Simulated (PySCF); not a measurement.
C3H5N2P.
SMILES: `Cc1[nH]ncp1`

Method: TDDFT wB97X-D/def2-SVPD, vertical, gas phase, core orbitals frozen in the response in PySCF. Isolated species at its GFN2-xTB geometry, gas phase.

Broadening: Gaussians 0.4 eV wide at half height, area fixed by f = 4.319×10⁻⁹ ∫ε dν̃. The width is an assumption, not a result. The curve ends short of the highest state used, and states not computed would add to its high-energy end.

| E (eV) | ε (L mol⁻¹ cm⁻¹) |
| --- | --- |
| 5.11 | 19 |
| 5.15 | 42 |
| 5.20 | 106 |
| 5.24 | 210 |
| 5.28 | 392 |
| 5.33 | 793 |
| 5.37 | 1308 |
| 5.41 | 2043 |
| 5.45 | 3020 |
| 5.50 | 4556 |
| 5.54 | 5954 |
| 5.58 | 7370 |
| 5.63 | 8922 |
| 5.67 | 9792 |
| 5.71 | 10203 |
| 5.76 | 10006 |
| 5.80 | 9332 |
| 5.84 | 8323 |
| 5.88 | 7128 |
| 5.93 | 5596 |
| 5.97 | 4475 |
| 6.01 | 3515 |
| 6.06 | 2560 |
| 6.10 | 1975 |
| 6.14 | 1519 |
| 6.19 | 1094 |
| 6.23 | 850 |
| 6.27 | 691 |
| 6.31 | 626 |
| 6.36 | 715 |
| 6.40 | 965 |
| 6.44 | 1419 |
| 6.49 | 2337 |
| 6.53 | 3375 |
| 6.57 | 4662 |
| 6.62 | 6502 |

(1) Where are the band maxima, and which computed states make them?

(2) Coming from long wavelengths, where does ε first pass 100 L mol⁻¹ cm⁻¹?

(3) On this curve, what absorbance would a 10⁻⁵ mol/L sample give at 222 nm over a 1 cm path?

Answers

(1) 217 nm (5.72 eV), ε about 10000, made up of S1 (95%) (ε in L mol⁻¹ cm⁻¹; maxima over ε = 5, shares over 10%). At its high-energy end, 6.62 eV, the curve is still rising (ε about 6500, from S6). The states used: S1 5.71 eV (f 0.144); S2 5.89 eV (f 0.0096); S3 6.05 eV (f 0.015); S4 6.27 eV (f 0.0002); S5 6.39 eV (f 0.0008); S6 6.79 eV (f 0.144); S7 6.82 eV (f 0.015); S8 7.22 eV (f 0.0008).

(2) At about 239 nm (5.20 eV), 0.51 eV below S1.

(3) 222 nm is 5.585 eV, where ε is about 7500 L mol⁻¹ cm⁻¹, so A = ε c l ≈ 0.075 (Beer–Lambert, with the gas-phase spectrum and the assumed width).

The TDDFT wB97X-D/def2-SVPD run behind this (11 atoms in its input) took 29 s (wall time) on one thread of Intel Xeon Platinum 8375C, with a peak memory of 0.72 GiB. The host was shared with other jobs.
